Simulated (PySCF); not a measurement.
Simulated N 1s region for `Cc1ncno1`, binding energy against the vacuum level.

Every computed line was given a Gaussian of 0.4 eV full width at half maximum and an area set by the number of equivalent atoms; the highest printed point is 100. Computed, not measured: PySCF, delta-SCF UKS SCAN, pcX-2 on the ionised atom, pcseg-1 elsewhere, spin-free X2C.

binding energy (eV), intensity and a bar:
```
    404.8          0 
    404.9          2 
    405.0          7 ##
    405.1         23 #######
    405.2         53 ################
    405.3         87 ##########################
    405.4        100 ##############################
    405.5         81 ########################
    405.6         47 ##############
    405.7         19 ######
    405.8          6 ##
    405.9          2 
    406.0          4 #
    406.1         15 #####
    406.2         40 ############
    406.3         75 ######################
    406.4         99 ##############################
    406.5         92 ############################
    406.6         61 ##################
    406.7         28 ########
    406.8          9 ###
    406.9          2 #
    407.0          0
```

Task: How many maxima does the curve show, and how many computed lines lie under it?

Result: The curve has 2 maxima (at 405.4 and 406.4 eV). Under it lie 2 lines from 2 inequivalent nitrogen sites.

Task: Decompose the envelope and assign each component. Numbering: `[CH3:1][c:2]1[n:3][cH:4][n:5][o:6]1`.

Result: 
```csv
position (eV),relative area,line,atoms,environment
405.39,1,N 1s,N3,pyridine-type nitrogen
406.43,1,N 1s,N5,pyridine-type nitrogen
```

Task: Above which line width would these two lines show one maximum?

Result: Two equal Gaussians merge once their distance is under 2σ = FWHM/1.177. With 1.04 eV between them that is a full width over 1.22 eV.

The listed N 1s values span 1.04 eV, from N3 (bonded to 2 C (aromatic in the SMILES)) to N5 (bonded to O (aromatic in the SMILES) and C (aromatic in the SMILES)). Summing the Pauling electronegativity differences to the bonded atoms, each weighted by its formal bond order, gives -1.47 for the lowest site and -0.14 for the highest.

The curve has no shake-up lines and no vibrational structure. Isolated species at its GFN2-xTB geometry, gas phase.

Time and hardware: the PySCF run behind this (10 atoms in its input) took 52 s on one thread (processor not recorded).
